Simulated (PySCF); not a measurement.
Match each property card to its molecule.

Structures:
1. `p1cpc(cc1C)C`
2. `CCC(=O)F`
3. `[C](Cl)F` [singlet]
4. `[O+]#[C-]->[Cr+](<-[C-]#[O+])(<-[C-]#[O+])<-[C-]#[O+]` [sextet]

Card P (geometry GFN2-xTB):
- Rotational constants A, B, C: 2.183, 1.307, 0.826 GHz
- Static isotropic polarisability (wB97X-D/def2-SVPD): 121.6 au
- 13C chemical shifts (computed TMS as zero) by class (GIAO PBE0/pcSseg-1): 197.4 (1 C), 178.1 (2 C), 142.3 (1 C), 29.5 (2 C) ppm
- Dipole moment (wB97X-D/def2-SVPD): 2.21 D
- Isotropic shieldings of nuclei other than C and H, by class (GIAO PBE0/pcSseg-1): 73 (2 P) ppm
- Lowest triplet excitation (Tamm–Dancoff) (TDA wB97X-D/def2-SVPD): 2.87 eV
- Strongest line among the 8 lowest singlet transitions (TDDFT wB97X-D/def2-SVPD): S8 at 5.54 eV (224 nm, f = 0.493)

Card Q (geometry PBE0-D3(BJ)/def2-SVP):
* Rotational constants A, B, C: 70.793, 6.471, 5.929 GHz
* Dipole moment (PBE/pcSseg-2): 0.93 D
* HOMO energy (PBE/pcSseg-2): -6.66 eV
* 13C chemical shifts (computed TMS as zero) by class (GIAO PBE/pcSseg-2): 445.1 (1 C) ppm
* Point group: Cs

Card R (geometry PBE0-D3(BJ)/def2-SVP):
- Rotational constants A, B, C: 0.843, 0.836, 0.811 GHz
- Isotropic g value (unrestricted PBE0/IGLO-III on C O, def2-TZVP with a decontracted core on Cr, mean-field spin–orbit): 1.9991
- Largest isotropic hyperfine couplings (means over sets of like nuclei) (unrestricted PBE0/IGLO-III on C O, def2-TZVP with a decontracted core on Cr, mean-field spin–orbit): 53Cr +31.7, 13C -14.0 (×4), 17O -1.6 (×4) MHz

Card S (geometry GFN2-xTB):
- Rotational constants A, B, C: 8.607, 4.029, 3.178 GHz
- Static isotropic polarisability (wB97X-D/def2-SVPD): 40.6 au
- Point group: C1
- Core binding energies (ΔSCF SCAN, pcX-2 on the ionised atom, pcseg-1 elsewhere, spin-free X2C): C1s 291.4, C1s 292.0, C1s 296.0, O1s 538.9, F1s 693.1 eV
- Strongest line among the 8 lowest singlet transitions (TDDFT wB97X-D/def2-SVPD): S5 at 9.28 eV (134 nm, f = 0.197)
- 13C chemical shifts (computed TMS as zero) by class (GIAO PBE0/pcSseg-1): 172.2 (1 C), 30.9 (1 C), 12.9 (1 C) ppm
- HOMO energy (wB97X-D/def2-SVPD): -10.94 eV

Each SMILES stands for a single optimised conformer of the isolated species, non-relativistic unless stated; the electronic structure was computed with PySCF and density fitting. Hyperfine couplings of like nuclei are means over topologically equivalent atoms, whose single values can differ widely in one geometry; on GFN2-xTB geometries they can lie far from the values at a DFT minimum. NMR classes are plain means over equivalent atoms (diastereotopic ones count apart unless rotation or inversion swaps them), as if these changed places fast.

Task: Which card belongs to which structure?

Result: P = 1, Q = 3, R = 4, S = 2. What ties each card to its structure:
- 1 (card P), C6H8P2, monoisotopic mass 142.0 u, 8 heavy atoms: 6 C in 4 classes; the least shielded carbon (197.4 ppm) is an aromatic CH carbon; an asymmetric top with C = 0.826 GHz; polarisability 121.6 au for 74 electrons; dipole 2.21 D.
- 2 (card S), C3H5FO, monoisotopic mass 76.0 u, 5 heavy atoms: 3 C in 3 classes; core lines of C, F and O; point group C1; the least shielded carbon (172.2 ppm) is an acyl halide carbon; an asymmetric top with C = 3.178 GHz; polarisability 40.6 au for 40 electrons.
- 3 (card Q), CClF, monoisotopic mass 66.0 u, 3 heavy atoms: 1 C in 1 class; point group Cs; an asymmetric top with C = 5.929 GHz, the highest such constant on the cards; dipole 0.93 D.
- 4 (card R), [C4CrO4]+, monoisotopic mass 163.9 u, 9 heavy atoms: a nearly oblate symmetric top with C = 0.811 GHz, the lowest such constant on the cards; an open shell with its largest isotropic coupling to 53Cr.

Time and hardware: 9 timed runs behind this (inputs of 3 to 16 atoms) needed 3.6 s to 5.8 min of wall time each (median 26 s), on one thread of various AMD EPYC and Arm Neoverse processors (where recorded). Among them: PBE/pcSseg-2 NMR shielding (3 atoms), 3.6 s; PBE0/pcSseg-1 NMR shielding (2 runs, 10 to 16 atoms), 21 to 26 s each; TDDFT wB97X-D/def2-SVPD (2 runs, 10 to 16 atoms), 25 s to 2.8 min each; PBE0-D3(BJ)/def2-SVP geometry optimisation (2 runs, 3 to 9 atoms), 5.5 s to 3.4 min each. The times give a sense of scale, and aren't a controlled comparison. Some hosts were shared with other jobs.
